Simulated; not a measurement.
# Molecular dynamics, step by step

CFOS (SMILES [F-].O=C=S) (charge -1), closed shell, PBE-D4/def2-SVP. Settings (timestep in fs, temperature in K; T counts 6 degrees of freedom):

```yaml
hamiltonian: {xc: pbe, dispersion: d4}
md: {n_steps: 60, timestep: 0.75, temperature: 300, ensemble: nvt_nose_hoover, seed: 54, initial_velocities: maxwell_boltzmann}
```

Start (the SMILES describes the start alone):

F1  (0.918, -0.164, -2.573)
O2  (-0.749, 0.135, 2.087)
C3  (-0.351, 0.063, 0.985)
S4  (0.182, -0.033, -0.499)
(Å)

```
step  time (fs)  potential energy less the start (meV)  kinetic energy (meV)  T (K)
   0       0.00                                    0.0                  77.6    300
   4       3.00                                    6.7                  70.8    274
   8       6.00                                    3.0                  74.7    289
  12       9.00                                  -36.0                 113.4    438
  16      12.00                                  -55.6                 132.9    514
  20      15.00                                  -45.9                 123.1    476
  24      18.00                                  -40.8                 117.6    455
  28      21.00                                  -27.4                 103.9    402
  32      24.00                                  -16.0                  92.1    356
  36      27.00                                  -25.0                 100.5    389
  40      30.00                                  -31.4                 106.2    411
  44      33.00                                  -25.1                  99.5    385
  48      36.00                                  -29.4                 103.1    399
  52      39.00                                  -30.7                 103.5    400
  56      42.00                                  -20.5                  92.6    358
  60      45.00                                  -20.3                  91.6    354
```

Step 4, positions (Å) and forces (eV/Å):

```csv
atom,x,y,z,Fx,Fy,Fz
F1,0.917,-0.163,-2.567,-0.195,0.002,0.421
O2,-0.757,0.130,2.086,-0.261,0.131,1.022
C3,-0.327,0.075,0.978,-0.674,-0.054,1.245
S4,0.177,-0.036,-0.500,1.130,-0.078,-2.688
```

Step 8, positions (Å) and forces (eV/Å):

```tsv
atom	x	y	z	Fx	Fy	Fz
F1	0.915	-0.162	-2.559	-0.216	-0.025	0.365
O2	-0.766	0.126	2.091	0.265	0.149	-0.018
C3	-0.307	0.086	0.978	-1.266	-0.146	2.152
S4	0.175	-0.039	-0.507	1.217	0.022	-2.499
```

Step 24, positions (Å) and forces (eV/Å):

| atom | x | y | z | Fx | Fy | Fz |
| --- | --- | --- | --- | --- | --- | --- |
| F1 | 0.897 | -0.160 | -2.513 | -0.258 | -0.115 | 0.120 |
| O2 | -0.794 | 0.121 | 2.128 | 0.363 | 0.222 | 0.040 |
| C3 | -0.295 | 0.108 | 1.038 | -0.521 | -0.630 | -1.215 |
| S4 | 0.196 | -0.046 | -0.575 | 0.416 | 0.523 | 1.054 |

Last step (60):

```xyz
4
angstrom
F 0.8332 -0.1716 -2.4281
O -0.7450 0.1393 2.0819
C -0.3894 0.0243 0.9324
S 0.2446 -0.0167 -0.5628
```

Hardware: 2 CPU threads of an Arm Neoverse V1, shared host. Wall time about 29 s.
